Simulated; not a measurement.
Reaction (atomization): `FC=C(F)F` → 2 C• + 3 F• + H•

Program: an electronic-structure code. Geometries: PBE0-D4/def2-TZVP. ΔE: electronic, gas phase. CCSD(T)/CBS adds triple-zeta CCSD(T) − MP2 to the extrapolated MP2 energy (def2 sets, frozen cores). This one scheme is used for every species, atoms too. DFT in def2-TZVPP. Open shells (•) are unrestricted, without spin–orbit coupling. Spin–orbit coupling would lower the free atoms: a little for C, F.

```csv
level,ΔE (eV)
B2PLYP,25.09
PBE-QIDH,25.17
PBE0,25.58
CCSD(T)/def2-TZVPP,24.52
```

Problem. What does CCSD(T)/CBS give? (Best estimate.)

Solution. The calculation gave: +25.27 eV. The listed levels differ from it by -0.18, -0.10, 0.31, -0.75 eV.

Largest T1 diagnostic among the species: 0.013.

In def2-TZVPP, CCSD(T) changes the Hartree–Fock value by +7.58 eV (the triples alone add +0.61 eV) and MP2 changes it by +8.76 eV; breaking electron pairs costs correlation energy, which Hartree–Fock lacks. From PBE to PBE0 (25 % exact exchange), in def2-TZVPP and without D4, ΔE moves by −1.20 eV: exact exchange takes away binding that semilocal exchange gives to molecules. At CCSD(T), def2-SVP lies −1.25 eV from the extrapolated value and def2-TZVPP −0.75 eV: correlation converges slowly with the basis, and small sets miss more of it in the bonded molecule than in its fragments.

For atomizations the MP2-based limit and the directly extrapolated one differ by several kJ/mol either way, and by 10 to 25 for some Ge, Se and Sn compounds, so smaller differences from it don't rank the levels.

Wall-clock times of runs on species here (6 atoms): PBE0-D4/def2-TZVPP single point, 1.4 s; CCSD(T)/def2-SVP single point, 2.2 s; PBE0-D4/def2-TZVP relaxation, 12 s; CCSD(T)/def2-TZVPP single point, 37 s; PBE0-D4/def2-TZVP vibrational analysis, 42 s. They ran on 2 threads (processor not recorded). The program was a development build.
